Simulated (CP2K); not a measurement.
# CH3O (SMILES [CH2]O) at AM1

What is the vertical ionisation energy of CH3O at AM1? 

The results are computed with CP2K 2026.2.

6 further runs of the same task are left out: 4 that didn't finish, 2 set aside as unsound or not needed.

## 1. Starting point

The species is CH3O (5 atoms), meant as a doublet with charge 0. As SMILES, `[CH2]O`. The shape is that of a PBE0-D4/def2-TZVP optimisation. This is one conformer, not always the lowest.

Bond lengths: C1–O2 1.357 Å, C1–H3 1.080 Å, C1–H4 1.084 Å, O2–H5 0.960 Å. Angles: C1–O2–H5 109.6°, O2–C1–H3 113.9°, O2–C1–H4 119.2°, H3–C1–H4 121.2°.

## 2. The energy at AM1

File gas.inp:

```
&global
  project_name gas
  run_type ENERGY
  print_level MEDIUM
&end global
&force_eval
  method Quickstep
  &dft
    multiplicity 2
    uks T
    &qs
      method AM1
      eps_default 1.0E-10
      &se
        &coulomb
          cutoff [angstrom] 50
          rc_range [angstrom] 0
        &end coulomb
        &exchange
          cutoff [angstrom] 50
          rc_range [angstrom] 0
        &end exchange
      &end se
    &end qs
    &poisson
      periodic NONE
      poisson_solver ANALYTIC
    &end poisson
    &scf
      scf_guess ATOMIC
      eps_scf 1.0E-06
      max_scf 100
      added_mos 2
      &diagonalization
        algorithm STANDARD
      &end diagonalization
      &mixing
        method DIRECT_P_MIXING
        alpha 0.4
      &end mixing
    &end scf
    &print
      &moments
        periodic F
        reference COM
        max_moment 1
      &end moments
      &mo ON
        energies T
        occupation_numbers T
        ndigits 6
        &each
          qs_scf 0
        &end each
        add_last NUMERIC
      &end mo
      &hirshfeld OFF
      &end hirshfeld
    &end print
  &end dft
  &subsys
    &cell
      abc 18.6 18.1 16.5
      periodic NONE
    &end cell
    &coord
      UNIT bohr
      C     -0.6183184    -0.5926181     0.0381725
      O      0.5090922     1.7020763     0.2271451
      H     -2.5987514    -0.5036120    -0.4463533
      H      0.5183519    -2.2291209    -0.4346370
      H      2.2837340     1.4840019     0.5374381
    &end coord
    &topology
      &center_coordinates
      &end center_coordinates
    &end topology
  &end subsys
&end force_eval
```

On the command line:

```sh
$ OMP_NUM_THREADS=1 cp2k.psmp -i gas.inp -o gas.out
```

The program printed:

```text
CP2K| version string:                                       CP2K version 2026.2
[...]
 GLOBAL| Method name                                                        CP2K
[...]
 GLOBAL| Run type                                                         ENERGY
[...]
                             - Atoms:                                          5
[...]
                             - Spherical basis functions:                     11
[...]
 Number of electrons:                                                          7
[...]
     1 P_Mix/Diag. 0.40E+00    0.0     0.41836134       -14.5792966388 -1.46E+01
[...]
    17 DIIS/Diag.  0.26E-06    0.0     0.00000054       -17.9716206327 -6.04E-11
  *** SCF run converged in    17 steps ***
  Core-core repulsion energy [eV]:                            477.83160504696480
  Core Hamiltonian energy [eV]:                              -791.93874920729377
  Two-electron integral energy [eV]:                         -349.85104680233826
  Electronic energy [eV]:                                    -966.86427260846290
  Total energy [eV]:                                         -489.03266756149810
  Atomic reference energy [eV]:                               487.87587780632111
  Heat of formation [kcal/mol]:                               -26.67620759426045
[...]
 SE_DIPOLE| Moment [Debye]         -1.00256812       0.95500336       0.36043322
 SE_DIPOLE| Derivative [a.u.]       0.00000000       0.00000000       0.00000000
 ENERGY| Total FORCE_EVAL ( QS ) energy [hartree]            -17.971620632725404
[...]
```

Wall time 0.22 s (1 thread of Arm Neoverse V2, shared host).

## 3. The singlet cation

File run.inp:

```
&FORCE_EVAL
 METHOD QUICKSTEP
 &DFT
  CHARGE 1
  # Quickstep
  &QS
   METHOD AM1
   EPS_DEFAULT 1.0E-10
   &SE
    &COULOMB
     CUTOFF [angstrom] 50
     RC_RANGE [angstrom] 0
    &END COULOMB
    &EXCHANGE
     CUTOFF [angstrom] 50
     RC_RANGE [angstrom] 0
    &END EXCHANGE
   &END SE
  &END QS
  # no periodic images
  &POISSON
   PERIODIC NONE
   POISSON_SOLVER ANALYTIC
  &END POISSON
  # self-consistent field
  &SCF
   SCF_GUESS ATOMIC
   EPS_SCF 1.0E-06
   MAX_SCF 100
   ADDED_MOS 2
   &DIAGONALIZATION
    ALGORITHM STANDARD
   &END DIAGONALIZATION
   &MIXING
    METHOD DIRECT_P_MIXING
    ALPHA 0.4
   &END MIXING
  &END SCF
  # extra output
  &PRINT
   &MOMENTS
    PERIODIC F
    REFERENCE COM
    MAX_MOMENT 1
   &END MOMENTS
   &MO ON
    ENERGIES T
    OCCUPATION_NUMBERS T
    NDIGITS 6
    &EACH
     QS_SCF 0
    &END EACH
    ADD_LAST NUMERIC
   &END MO
   &HIRSHFELD OFF
   &END HIRSHFELD
  &END PRINT
 &END DFT
 # atoms, cell and kinds
 &SUBSYS
  # vacuum box
  &CELL
   ABC 18.6 18.1 16.5
   PERIODIC NONE
  &END CELL
  &COORD
   UNIT bohr
   C     -0.6183184    -0.5926181     0.0381725
   O      0.5090922     1.7020763     0.2271451
   H     -2.5987514    -0.5036120    -0.4463533
   H      0.5183519    -2.2291209    -0.4346370
   H      2.2837340     1.4840019     0.5374381
  &END COORD
  &TOPOLOGY
   &CENTER_COORDINATES
   &END CENTER_COORDINATES
  &END TOPOLOGY
 &END SUBSYS
&END FORCE_EVAL
&GLOBAL
 PROJECT_NAME run
 RUN_TYPE ENERGY
 PRINT_LEVEL MEDIUM
&END GLOBAL
```

On the command line:

```sh
$ OMP_NUM_THREADS=1 cp2k.psmp -i run.inp > run.out 2>&1
```

The program printed:

```text
CP2K| version string:                                       CP2K version 2026.2
[...]
 GLOBAL| Method name                                                        CP2K
[...]
 GLOBAL| Run type                                                         ENERGY
[...]
                             - Atoms:                                          5
[...]
                             - Spherical basis functions:                     11
[...]
 Number of electrons:                                                         12
[...]
     1 P_Mix/Diag. 0.40E+00    0.0     0.76673091       -14.0481203516 -1.40E+01
[...]
    16 DIIS/Diag.  0.26E-06    0.0     0.00000077       -17.6555294339 -9.34E-12
  *** SCF run converged in    16 steps ***
  Core-core repulsion energy [eV]:                            477.83160504696480
  Core Hamiltonian energy [eV]:                              -755.89548678403241
  Two-electron integral energy [eV]:                         -404.73501375974831
  Electronic energy [eV]:                                    -958.26299366390651
  Total energy [eV]:                                         -480.43138861694177
  Atomic reference energy [eV]:                               487.87587780632111
  Heat of formation [kcal/mol]:                               171.67401263743784
[...]
 SE_DIPOLE| Moment [Debye]         -0.36709166       2.84047390       0.18950163
 SE_DIPOLE| Derivative [a.u.]       0.00000000       0.00000000       0.00000000
 ENERGY| Total FORCE_EVAL ( QS ) energy [hartree]            -17.655529433913259
[...]
```

It took 0.24 s on 1 thread of Arm Neoverse V2, shared host.

## 4. Results

At AM1:

| quantity | value |
| --- | --- |
| doublet CH3O: total energy | -17.97162 Eh |
| doublet CH3O: dipole moment | 1.43 D |
| doublet CH3O: HOMO energy (highest over α and β) | -8.88 eV |
| doublet CH3O: LUMO energy (lowest over α and β) | 1.66 eV |
| doublet CH3O: heat of formation | -26.7 kcal/mol |
| singlet cation: total energy | -17.65553 Eh |
| singlet cation: HOMO energy | -20.83 eV |
| singlet cation: LUMO energy | -8.30 eV |
| singlet cation: HOMO–LUMO gap | 12.53 eV |
| singlet cation: heat of formation | 171.7 kcal/mol |
| vertical ionisation energy (to the singlet cation) | 8.601 eV |

**Reading.** Removing an electron at fixed nuclei costs 8.60 eV (830 kJ/mol). Only the singlet of the ionised species was computed; a triplet could lie lower.
